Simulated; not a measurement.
System: C$_{5}$H$_{12}$O, charge 0, multiplicity 1. SMILES: CCCCCO
Structure (B3LYP-D3(BJ)/def2-TZVP minimum search):
```
C
H 1 1.0957
H 1 1.0958 2 106.06
C 1 1.5266 2 109.30 3 -118.02
H 4 1.0939 1 110.11 2 -63.19
H 4 1.0970 5 106.61 1 118.51
C 4 1.5214 5 108.66 6 117.41
H 7 1.0916 4 110.16 5 62.67
H 7 1.0982 8 107.26 4 -119.68
O 7 1.4242 8 105.36 9 -117.93
H 10 0.9633 7 108.41 8 179.95
C 1 1.5270 2 109.14 3 117.47
H 12 1.0947 1 109.12 2 64.54
H 12 1.0949 13 106.11 1 -117.48
C 12 1.5258 13 109.60 14 -118.24
H 15 1.0915 12 111.49 13 58.05
H 15 1.0927 16 107.74 12 122.10
H 15 1.0927 16 107.74 17 115.76
```
Charge 0, spin multiplicity 1.


Property: enthalpy of formation at 298 K (from the atomisation energy, B3LYP-D3(BJ)/def2-TZVP harmonic zero-point and thermal terms from the program, and the atoms' enthalpies of formation in the G2/97 table; no spin-orbit terms, and no core term in the frozen-core levels), in kcal/mol. Cores are frozen in the correlated levels unless marked. UHF or UKS for open shells. Spin-orbit coupling is left out. Non-relativistic. The coupled-cluster limit lacks core correlation, which all-electron functionals hold. CBS(X,Y): correlation extrapolated as X^-3; Hartree-Fock from the larger set. [CCSD(T)-MP2]/basis is that difference in the basis named.

Measured: -70.4 kcal/mol (CRC Handbook, as tabulated in the package chemicals); it holds spin-orbit and relativistic effects, and any other conformers, which these rows lack, and core correlation, which the frozen-core levels lack. This is an older compilation, not checked against later work.

| level | program | enthalpy of formation at 298 K (kcal/mol) | error against measurement |
|---|---|---|---|
| HF/STO-3G | unnamed code | 70.2 | 140.6 |
| PBE-D4/def2-TZVPD | unnamed code + dftd4 | -97.6 | -27.2 |
| revPBE/def2-TZVPD | unnamed code | -35.1 | 35.3 |
| BHLYP-D4/def2-TZVPD | unnamed code + dftd4 | -26.5 | 43.9 |
| r2SCANh/def2-TZVPD | unnamed code | -60.0 | 10.4 |
| r2SCAN0/def2-TZVPD | unnamed code | -50.1 | 20.3 |
| LC-wPBE-D3(BJ)/def2-TZVPD | unnamed code + dftd3 | -72.8 | -2.4 |
| wB97M-V/def2-TZVPD | unnamed code | -70.1 | 0.3 |
| PBE-QIDH/def2-TZVPD | unnamed code | -57.4 | 13.0 |
| MP2/cc-pVDZ | unnamed code | 30.9 | 101.3 |
| MP2/cc-pVQZ | unnamed code | -71.7 | -1.3 |
| SCS-MP2/cc-pVDZ | unnamed code | 38.8 | 109.2 |
| CCSD/6-31G* | unnamed code | 87.0 | 157.4 |
| CCSD/cc-pVDZ | unnamed code | 59.0 | 129.4 |
| CCSD/cc-pVQZ | unnamed code | -32.4 | 38.0 |
| CCSD(T)/6-31G* | unnamed code | 75.2 | 145.6 |
| CCSD(T)/cc-pVDZ | unnamed code | 45.1 | 115.5 |
| CCSD(T)/aug-cc-pVTZ | unnamed code | -40.2 | 30.2 |
| RI-MP2/CBS(aug-cc-pVTZ,aug-cc-pVQZ)+[CCSD(T)-MP2]/aug-cc-pVTZ | unnamed code | -70.0 | 0.4 |
| RI-MP2/CBS(cc-pVTZ,cc-pVQZ)+[CCSD(T)-MP2]/cc-pVQZ | unnamed code | -69.0 | 1.4 |
| CCSD(T)/CBS(cc-pVTZ,cc-pVQZ) | unnamed code | -68.0 | 2.4 |
